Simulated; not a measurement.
**Tetradymite Bi₂Se₃**

All values below come from PBE-D3(BJ) (PAW).

Cell: relaxed at this level.

For tetradymite Bi₂Se₃, the interlayer binding energy comes out as 25.0 meV/Å² and the layer repeat distance is 9.488 Å. The gap between the layers is 2.500 Å.

Spin–orbit coupling is not included; it can shift volumes and moduli of such heavy elements.

Computed values are for the static lattice.

The result took roughly 5 core-minutes.
